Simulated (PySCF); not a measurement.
## Computed NMR parameters against published values

Molfile (atoms numbered from 1):
```
C4H11N
     RDKit          3D

 16 15  0  0  0  0  0  0  0  0999 V2000
    2.1804    0.0157    0.4553 C   0  0  0  0  0  0  0  0  0  0  0  0
    0.6732    0.0424    0.6408 C   0  0  0  0  0  0  0  0  0  0  0  0
   -0.0840   -0.4370   -0.5864 C   0  0  0  0  0  0  0  0  0  0  0  0
   -1.5999   -0.4491   -0.4183 C   0  0  0  0  0  0  0  0  0  0  0  0
   -2.2423    0.8367   -0.2028 N   0  0  0  0  0  0  0  0  0  0  0  0
    2.4838    0.6497   -0.3826 H   0  0  0  0  0  0  0  0  0  0  0  0
    2.5328   -0.9976    0.2437 H   0  0  0  0  0  0  0  0  0  0  0  0
    2.7028    0.3706    1.3465 H   0  0  0  0  0  0  0  0  0  0  0  0
    0.3600    1.0622    0.8911 H   0  0  0  0  0  0  0  0  0  0  0  0
    0.3958   -0.5817    1.4989 H   0  0  0  0  0  0  0  0  0  0  0  0
    0.2503   -1.4505   -0.8414 H   0  0  0  0  0  0  0  0  0  0  0  0
    0.1769    0.1947   -1.4458 H   0  0  0  0  0  0  0  0  0  0  0  0
   -2.0548   -0.9045   -1.3035 H   0  0  0  0  0  0  0  0  0  0  0  0
   -1.8643   -1.0978    0.4243 H   0  0  0  0  0  0  0  0  0  0  0  0
   -1.9081    1.2676    0.6498 H   0  0  0  0  0  0  0  0  0  0  0  0
   -2.0220    1.4735   -0.9596 H   0  0  0  0  0  0  0  0  0  0  0  0
  1  2  1  0
  2  3  1  0
  3  4  1  0
  4  5  1  0
  1  6  1  0
  1  7  1  0
  1  8  1  0
  2  9  1  0
  2 10  1  0
  3 11  1  0
  3 12  1  0
  4 13  1  0
  4 14  1  0
  5 15  1  0
  5 16  1  0
M  END
```

The experiment to reproduce: δ $^{1}$H H13/H14 2.69; H11/H12 1.43; H9/H10 1.35; H6/H7/H8 0.92 ppm (measured; solution, not stated per compound (mostly CDCl3 or CCl4); Pretsch, Buehlmann, Badertscher, Structure Determination of Organic Compounds, 4th ed. (2009)).

- geometry: PBE0-D3(BJ)/def2-TZVP
- GIAO B97-2/pcSseg-2 shieldings
- run in PySCF 2.14
- a single conformation, no solvent, equivalent nuclei averaged, non-relativistic Hamiltonian

Q: How close does the calculation come?

A: 
Reference values: measured (solution, not stated per compound (mostly CDCl3 or CCl4); Pretsch, Buehlmann, Badertscher, Structure Determination of Organic Compounds, 4th ed. (2009)).
```csv
atoms,quantity,reference,computed,"computed, scaled"
H13/H14,δ $^{1}$H,2.69,2.69,2.67
H11/H12,δ $^{1}$H,1.43,1.25,1.31
H9/H10,δ $^{1}$H,1.35,1.33,1.40
H6/H7/H8,δ $^{1}$H,0.92,1.00,1.08
```

Computed shifts are σ(ref) − σ with the named reference compound (TMS for H and C) calculated as an isolated molecule at the same level. The measured values may be among those fitted. Scaled to experiment by linear calibration (H and C: mostly CDCl3 data, vs TMS): $^{1}$H: δ = 29.81 − 0.938σ (rms 0.14 ppm, 293 shifts, 0.16 ppm with the 4 outliers that the fit left out). A few per cent of atoms miss by over 2 rms, more outside the fitted compound classes. H not on carbon is unscaled (vs computed TMS).

Q: How far are the unscaled $^{1}$H shifts from the references?

A: Mean signed difference -0.03 ppm, mean absolute 0.07 ppm over 4 comparisons; the largest is -0.18 ppm at H11/H12 (hydrogen on an sp3 CH2).

The B97-2/pcSseg-2 NMR shielding run behind this (16 atoms in its input) took 49 s of wall time on one thread of Arm Neoverse V2, with a peak memory of 1.2 GiB. The host was shared, so the time is rough.
